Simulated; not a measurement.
**Skutterudite CoSb₃: smallest direct gap on the k points sampled by level of theory**

No measured value is used here.

```
level (code)                              value (eV)
----------------------------------------  ----------
LDA+SOC                                 [?]
BLYP                                   0.15
PBE+SOC                                0.21
PBEsol                                 0.22
r²SCAN                                 0.48
B3LYP (VWN-RPA form)                   1.02
dielectric-dependent PBE hybrid         [?]
HSE06+SOC                               [?]
PBE0                                   1.39
```

Task: Complete the blanks.

Result: 
- LDA+SOC, value (eV): 0.11
- dielectric-dependent PBE hybrid, value (eV): 0.35
- HSE06+SOC, value (eV): 0.69

At these levels the smallest gap is indirect and lower: HSE06+SOC 0.55 eV. Computed values are for a static lattice. Levels without +SOC have no spin–orbit coupling; where heavier elements are present it shifts gaps, mostly down, and can invert bands. The crystal itself was run without spin with BLYP, PBEsol, r²SCAN, B3LYP (VWN-RPA form), dielectric-dependent PBE hybrid, PBE0; a magnetic state was not tried in these runs. Values are at the measured cell (atoms relaxed with PBEsol). Cutoffs and k meshes differ between the levels. The program's density-functional and Hartree–Fock values are scalar-relativistic unless marked +SOC, with PAW data made under PBE.
